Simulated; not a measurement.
Geometry (Å), basis cc-pVQZ:
```xyz
6

N     -1.03668     0.21808    -0.21963
C      0.37808     0.45320    -0.18396
O      0.86383    -0.57205     0.48524
H     -1.34697    -0.53304    -0.83605
H     -1.42309     0.09169     0.70895
H      0.84766     0.77195    -1.11363
```

Output of a run of the program:

```
WARN dft: RAYON_NUM_THREADS=1 ignored (pool sized by the plan → 1); use --threads N
Functional definition: PBE
integrals: 0.69 GiB planned
1519 factors; integrals over basis functions are off by at most 9.0e-4 eV
mean field: 1.48 GiB planned
mean field evaluation 1: about -4609.5779 eV, gradient 4.1e1 eV
mean field evaluation 2: about -4609.5772 eV, gradient 4.1e1 eV
mean field evaluation 4: about -4611.3952 eV, gradient 3.4e1 eV
mean field evaluation 8: about -4616.3073 eV, gradient 1.7e-1 eV
mean field evaluation 16: about -4616.3072 eV, gradient 7.9e-5 eV
mean field -4616.30715316 eV, -169.6461588334 hartree, gradient 3.4e-6 eV, S^2 2.004888; 0 other end points of the search recorded, 0 dependent functions left out
3 core orbitals not correlated
reference -4594.26950340 eV, -168.8362901424 hartree; 10, 8 occupied and 242, 244 virtual orbitals, 1519 factors
Total energy: -4622.08141640 eV, -169.8583590936 hartree
```

Task: Write an input that produces this run.

Result: This is not unique; one that fits is 
Input:
```yaml
crystal:
  periodic: [false, false, false]
  atoms:
    - {symbol: N, position_ang: [-1.03667998, 0.21808101, -0.21962705]}
    - {symbol: C, position_ang: [0.37808200, 0.45320407, -0.18396338]}
    - {symbol: O, position_ang: [0.86383478, -0.57204883, 0.48523770]}
    - {symbol: H, position_ang: [-1.34697465, -0.53304039, -0.83605118]}
    - {symbol: H, position_ang: [-1.42309263, 0.09168818, 0.70895255]}
    - {symbol: H, position_ang: [0.84765684, 0.77195130, -1.11363335]}
basis:
  gaussian:
    orbitals: cc-pVQZ
hamiltonian:
  xc: pbe
magnetization: {spin_polarized: true, initial_magnetization: 2}
correlation: {method: rpa, electrons: outside_noble_gas}
```
